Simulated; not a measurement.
**BHS (singlet): trial inputs and their diagnosis at distance B1–H3 = 0.961 Å**

2 inputs are run for BHS (singlet) as typed; the log has to tell whether the result can be used and what must change.

Program: an electronic-structure code, Gaussian basis. Level of theory: the settings change from run to run. These are calculated values, not measurements.

16 further runs of the same task are left out: 12 that didn't finish, 4 set aside as unsound or not needed.

**1. The system**

The geometry derives from a PBE0/def2-TZVP stationary point (not a proven minimum). One bond is set to the value named and the two fragments are kept rigid.

3 atoms, charge 0, spin multiplicity 1.

Atoms are counted from 1 here; the program's logs count them from 0.

Bond lengths: B1–S2 1.598 Å, B1–H3 0.961 Å. Angles: S2–B1–H3 180.0°.

**2. Try 1**

Input file in.yaml:

```yaml
crystal:
  periodic: [false, false, false]
  atoms:
    - {symbol: B, position_ang: [0.000000, 0.000000, 0.212267]}
    - {symbol: S, position_ang: [0.000000, 0.000000, -1.385533]}
    - {symbol: H, position_ang: [0.000000, 0.000000, 1.173267]}
basis:
  gaussian: {orbitals: def2-SVP}
correlation: {active_space: {window: {electrons: 10, orbitals: 6}, fixed_orbitals: true, states: [{multiplicity: 1, weights: [1, 1, 1, 0.5]}, {multiplicity: 3, weights: [1]}]}}
accuracy: high
frozen_core: true
```

On the command line:

```bash
> dft run in.yaml --threads 1 --pin off --events-out ev --progress --plain --max-ram 2393MiB
```

Standard output:

```text
Error: YAML parse error: error: line 11 column 1: unknown field `frozen_core`, expected one of crystal, accuracy, basis, kpoints, hamiltonian, magnetization, projection, total_charge, correlation, batch, efield, external_charges, scf, relax, neb, saddle, md, ramp, phonons, dielectric, real_time, elastic, magnetic_configurations, gw, evaluate, workflow, output, checkpoint, execution
  --> <input>:11:1
   |
 9 | correlation: {active_space: {window: {electrons: 10, orbitals: 6}…
10 | accuracy: high
11 | frozen_core: true
   | ^ unknown field `frozen_core`, expected one of crystal, accuracy, basis, kpoints, hamiltonian, magnetization, projection, total_charge, correlation, batch, efield, external_charges, scf, relax, neb, saddle, md, ramp, phonons, dielectric, real_time, elastic, magnetic_configurations, gw, evaluate, workflow, output, checkpoint, execution
```

Wall time 0.03 s (1 thread of Arm Neoverse V2, shared host).

**Diagnosis.** The run was refused. The input holds a key that the program doesn't read here. Cure: remove it or spell it as the reference does.

**3. Try 2**

Input file in.yaml:

```yaml
crystal:
  periodic: [false, false, false]
  atoms:
    - {symbol: B, position_ang: [0.000000, 0.000000, 0.212267]}
    - {symbol: S, position_ang: [0.000000, 0.000000, -1.385533]}
    - {symbol: H, position_ang: [0.000000, 0.000000, 1.173267]}
basis:
  gaussian: {orbitals: 6-31G}
correlation: {method: sc_nevpt2, electrons: all, active_space: {window: {electrons: 2, orbitals: 2}}}
magnetization: {spin_polarized: true, initial_magnetization: 0}
```

Same command.

Standard output:

```text
Error: invalid value for `correlation.active_space`: it starts from restricted Hartree–Fock orbitals; set hamiltonian.xc: hf without magnetization.spin_polarized
```

Run time: 0.03 s. Hardware: 1 thread of Arm Neoverse V2, shared host.

**Diagnosis.** The run was refused. An active space is asked on unrestricted orbitals. Cure: drop spin_polarized: true.

**4. How the runs ended**

| try | level | ended | cause | time |
| --- | --- | --- | --- | --- |
| 1 | CASCI(10,6)/def2-SVP | refused | the input holds a key that the program doesn't read here | 0.03 s |
| 2 | NEVPT2(2,2)/6-31G | refused | an active space is asked on unrestricted orbitals | 0.03 s |

2 refused.
